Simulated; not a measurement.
## How the Voigt–Reuss–Hill shear modulus of zinc-blende AlAs moves with the method

No measured value is used here.

```json
[
 {"level (code)": "LDA", "value (GPa)": "41.2", "cell (Å³/atom)": "22.29"},
 {"level (code)": "PBE", "value (GPa)": "39.9", "cell (Å³/atom)": "23.50"},
 {"level (code)": "PBEsol", "value (GPa)": "…", "cell (Å³/atom)": "22.84"},
 {"level (code)": "PBE-D3(BJ)", "value (GPa)": "…", "cell (Å³/atom)": "22.72"},
 {"level (code)": "B3LYP (VWN-RPA form)", "value (GPa)": "46.0", "cell (Å³/atom)": "23.57"},
 {"level (code)": "HSE06", "value (GPa)": "44.4", "cell (Å³/atom)": "22.93"}
]
```

Problem. What belongs in the gaps?

Solution. 
- PBEsol, value (GPa): 39.5
- PBE-D3(BJ), value (GPa): 40.4

PBE-D3(BJ): the dispersion coefficients are held fixed in the derivatives. Each level is taken at its own relaxed cell. K meshes differ between the levels. The program's density-functional and Hartree–Fock values are scalar-relativistic unless marked +SOC, with PAW data made under PBE.
